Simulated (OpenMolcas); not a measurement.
# C2H2Cl2F2 (1,1-dichloro-2,2-difluoroethane): a chain of runs

Aim: a single-point energy (HF/ANO-S-VDZP), then a single-point energy (CASSCF(8,8)/ANO-S-VDZP), then the energy (CASPT2(8,8)/ANO-S-VDZP) of C2H2Cl2F2 (1,1-dichloro-2,2-difluoroethane). 

The results are computed with OpenMolcas 26.06.

**1. The system as given**

The species is C2H2Cl2F2 (8 atoms), meant as a singlet with charge 0. As SMILES, `FC(F)C(Cl)Cl`. Geometry: relaxed at GFN2-xTB. This is one conformer, not always the lowest.

Bond lengths: F1–C2 1.347 Å, C2–F3 1.347 Å, C2–C4 1.530 Å, C4–Cl5 1.774 Å, C4–Cl6 1.771 Å, C2–H7 1.100 Å, C4–H8 1.093 Å. Some angles: F1–C2–F3 106.4°, F1–C2–C4 110.0°, F3–C2–C4 110.0°, C2–C4–Cl5 108.9°, C2–C4–Cl6 109.0°, Cl5–C4–Cl6 110.7°, F1–C2–H7 108.8°, F3–C2–H7 108.8°, C4–C2–H7 112.8°, C2–C4–H8 110.7°.

**2. A single-point energy at HF/ANO-S-VDZP (RICD fitting) (run 1)**

Input file step1.inp:

```
* C2H2Cl2F2 Hartree-Fock
&GATEWAY
Coord
8
angstrom
F        0.429650      -1.143340       1.314460
C        0.668740      -0.312960       0.280610
F        1.300180      -1.046470      -0.656940
C       -0.652620       0.221360      -0.276700
Cl      -0.307900       1.263060      -1.670270
Cl      -1.486900       1.131970       0.993280
H        1.343760       0.487650       0.617940
H       -1.294920      -0.601280      -0.602380
Basis
ANO-S-VDZP
Group
NoSym
RICD
&SEWARD
&SCF
PrOrbitals
0
```

On the command line:

```sh
$ export MOLCAS_MEM=1860
$ pymolcas step1.inp > step1.log
```

What it wrote:

```text
--- Start Module: gateway ---
[...]
--- Stop Module: gateway /rc=_RC_ALL_IS_WELL_ ---
[...]
--- Start Module: seward ---
[...]
      Basis functions          102
--- Stop Module: seward /rc=_RC_ALL_IS_WELL_ ---
[...]
--- Start Module: scf ---
[...]
       Convergence after  12 Iterations
[...]
::    Total SCF energy                              -1194.8541452130
[...]
      Total spin, S                                     0.0000000000
[...]
      Total electronic charge=   66.000000
      Total            charge=   -0.000000
[...]
      Dipole Moment (debye):
      Origin of the operator (angstrom)=   -0.2214    0.3056   -0.0830
                   X= -2.6809E-01               Y=  5.2177E-01               Z= -8.3381E-02           Total=  5.9251E-01
      Quadrupole Moment (debye*angstrom):
[...]
--- Stop Module: scf /rc=_RC_ALL_IS_WELL_ ---
[...]
```

Wall time 19 s (1 thread of Intel Xeon at 2.50GHz (Skylake/Cascade Lake), shared host); peak memory 0.082 GiB.

**3. A single-point energy at CASSCF(8,8)/ANO-S-VDZP (RICD fitting) (run 2)**

Input file step2.inp:

```
&GATEWAY
Coord
8
angstrom
F        0.429650      -1.143340       1.314460
C        0.668740      -0.312960       0.280610
F        1.300180      -1.046470      -0.656940
C       -0.652620       0.221360      -0.276700
Cl      -0.307900       1.263060      -1.670270
Cl      -1.486900       1.131970       0.993280
H        1.343760       0.487650       0.617940
H       -1.294920      -0.601280      -0.602380
Basis=ANO-S-VDZP
Group=NoSym
RICD
&SEWARD
&RASSCF
FileOrb=$CurrDir/step1.ScfOrb
Spin=1
Nactel=8 0 0
Inactive=29
Ras2=8
OrbListing=Nothing
OrbAppear=Compact
```

On the command line:

```sh
$ export MOLCAS_MEM=1860
$ pymolcas step2.inp > step2.log
```

What it wrote:

```text
--- Start Module: gateway ---
[...]
--- Stop Module: gateway /rc=_RC_ALL_IS_WELL_ ---
[...]
--- Start Module: seward ---
[...]
      Basis functions          102
--- Stop Module: seward /rc=_RC_ALL_IS_WELL_ ---
[...]
--- Start Module: rasscf ---
[...]
      Number of active orbitals                  8
[...]
      Spin quantum number                      0.0
[...]
      Active orbitals                            8
[...]
      Number of CSFs                          1764
[...]
      Number of root(s) required                 1
[...]
 ###    WARNING: Large orbital rotation.                                     ###
 ###############################################################################
      Molecular orbital  37 of symmetry 1 MO space 2  weight is    0.380279
[...]
      Convergence after 75 iterations
[...]
      printout of CI-coefficients larger than  0.05 for root  1
      energy=   -1194.922057
      conf/sym  11111111     Coeff  Weight
             1  22220000  -0.97725 0.95501
            20  22200200   0.06209 0.00385
            49  u22dud00   0.09232 0.00852
           108  02222000   0.07131 0.00509
      Natural orbitals and occupation numbers for root  1
      sym 1:   1.968627   1.985808   1.987116   1.966857   0.036118   0.029812   0.010698   0.014965
      ************************************************************************************************************************
      *                                                    Final results                                                     *
[...]
::    RASSCF root number  1 Total energy:  -1194.92205707
[...]
      Total electronic charge=   66.000000
      Total            charge=   -0.000000
[...]
      Dipole Moment (debye):
      Origin of the operator (angstrom)=   -0.2214    0.3056   -0.0830
                   X= -3.1652E-01               Y=  6.5377E-01               Z= -9.9447E-02           Total=  7.3313E-01
      Quadrupole Moment (debye*angstrom):
[...]
--- Stop Module: rasscf /rc=_RC_ALL_IS_WELL_ ---
[...]
```

Run time: 94 s. Hardware: 1 thread of Intel Xeon at 2.50GHz (Skylake/Cascade Lake), shared host; peak memory 0.082 GiB.

**4. The energy at CASPT2(8,8)/ANO-S-VDZP (RICD fitting, ipea shift 0.25 Eh, pt2 variant SS) (run 3)**

Input file step3.inp:

```
* C2H2Cl2F2 CASPT2

&GATEWAY
  Coord
  8
  angstrom
  F        0.429650      -1.143340       1.314460
  C        0.668740      -0.312960       0.280610
  F        1.300180      -1.046470      -0.656940
  C       -0.652620       0.221360      -0.276700
  Cl      -0.307900       1.263060      -1.670270
  Cl      -1.486900       1.131970       0.993280
  H        1.343760       0.487650       0.617940
  H       -1.294920      -0.601280      -0.602380
  Basis=ANO-S-VDZP
  Group=NoSym
  RICD

&SEWARD

&RASSCF
  FileOrb=$CurrDir/step2.RasOrb
  Spin=1
  Nactel=8 0 0
  Inactive=29
  Ras2=8
  OrbListing=Nothing
  OrbAppear=Compact

&CASPT2
  Imaginary=0.2
```

On the command line:

```sh
$ export MOLCAS_MEM=1860
$ pymolcas step3.inp > step3.log
```

What it wrote:

```text
--- Start Module: gateway ---
[...]
--- Stop Module: gateway /rc=_RC_ALL_IS_WELL_ ---
[...]
      Basis functions          102
[...]
--- Start Module: rasscf ---
[...]
      Number of active orbitals                  8
[...]
      Spin quantum number                      0.0
[...]
      Active orbitals                            8
[...]
      Number of CSFs                          1764
[...]
      Number of root(s) required                 1
[...]
      Convergence after  5 iterations
[...]
      printout of CI-coefficients larger than  0.05 for root  1
      energy=   -1194.922057
      conf/sym  11111111     Coeff  Weight
             1  22220000   0.97724 0.95501
            20  22200200  -0.06209 0.00385
            49  u22dud00  -0.09232 0.00852
           108  02222000  -0.07131 0.00509
      Natural orbitals and occupation numbers for root  1
      sym 1:   1.968624   1.985810   1.987118   1.966855   0.036120   0.029813   0.010697   0.014964
      ************************************************************************************************************************
      *                                                    Final results                                                     *
[...]
::    RASSCF root number  1 Total energy:  -1194.92205707
[...]
      Total electronic charge=   66.000000
      Total            charge=   -0.000000
[...]
      Dipole Moment (debye):
      Origin of the operator (angstrom)=   -0.2214    0.3056   -0.0830
                   X= -3.1655E-01               Y=  6.5382E-01               Z= -9.9437E-02           Total=  7.3320E-01
      Quadrupole Moment (debye*angstrom):
[...]
--- Stop Module: rasscf /rc=_RC_ALL_IS_WELL_ ---
[...]
--- Start Module: caspt2 ---
[...]
      E2 (Variational):          -0.8762000823
      Total energy:           -1195.7982571563
[...]
      Reference weight:           0.79195
[...]
::    CASPT2 Root  1     Total energy:  -1195.79825716
[...]
--- Stop Module: caspt2 /rc=_RC_ALL_IS_WELL_ ---
[...]
```

Wall time 33 s (1 thread of Intel Xeon at 2.50GHz (Skylake/Cascade Lake), shared host); peak memory 0.09 GiB.

**5. Outcome**

```
                                                     quantity           value
                           run 1, HF/ANO-S-VDZP: total energy  -1194.85415 Eh
                          run 1, HF/ANO-S-VDZP: dipole moment          0.59 D
                            run 1, HF/ANO-S-VDZP: HOMO energy       -12.65 eV
                            run 1, HF/ANO-S-VDZP: LUMO energy         3.43 eV
                          run 1, HF/ANO-S-VDZP: HOMO–LUMO gap        16.09 eV
                  run 2, CASSCF(8,8)/ANO-S-VDZP: total energy  -1194.92206 Eh
run 2, CASSCF(8,8)/ANO-S-VDZP: dipole moment (CASSCF density)          0.73 D
                  run 3, CASPT2(8,8)/ANO-S-VDZP: total energy  -1195.79826 Eh
run 3, CASPT2(8,8)/ANO-S-VDZP: dipole moment (CASSCF density)          0.73 D
```

**Reading.** Mulliken charges (run 1, HF/ANO-S-VDZP) run from -0.29 on F1 to +0.52 on C2; they depend strongly on the basis. Mulliken charges (run 2, CASSCF(8,8)/ANO-S-VDZP) run from -0.29 on F1 to +0.52 on C2.
